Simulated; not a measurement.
## Rock-salt CdO

These are r²SCAN0 (plane waves, PAW) values and carry that method's errors.

Settings: plane-wave cutoff 600 eV, 8×8×8 k mesh, scalar-relativistic PAW data made under PBE.

Cell (relaxed at this level):

```cif
data_CdO
_chemical_formula_sum 'Cd1 O1'
_space_group_name_H-M_alt 'P 1'
_space_group_IT_number 1
_cell_length_a 3.30481
_cell_length_b 3.30481
_cell_length_c 3.30481
_cell_angle_alpha 60.000
_cell_angle_beta 60.000
_cell_angle_gamma 60.000
loop_
_space_group_symop_operation_xyz
  'x, y, z'
loop_
_atom_site_label
_atom_site_type_symbol
_atom_site_fract_x
_atom_site_fract_y
_atom_site_fract_z
_atom_site_occupancy
Cd1 Cd 0.00000 0.00000 0.00000 1
O1 O 0.50000 0.50000 0.50000 1
```

```
Quantity                                          Value
---------------------------------------------  --------
elastic constant C11                            238 GPa
elastic constant C12                            121 GPa
elastic constant C44                           59.8 GPa
Voigt–Reuss–Hill bulk modulus                   160 GPa
Voigt–Reuss–Hill shear modulus (Hill average)  59.2 GPa
Young modulus                                   158 GPa
Poisson ratio                                     0.335
```

Elastic constants are with the ions relaxed.

Computed values are for the static lattice.

It cost very roughly 30 core-minutes of CPU time.
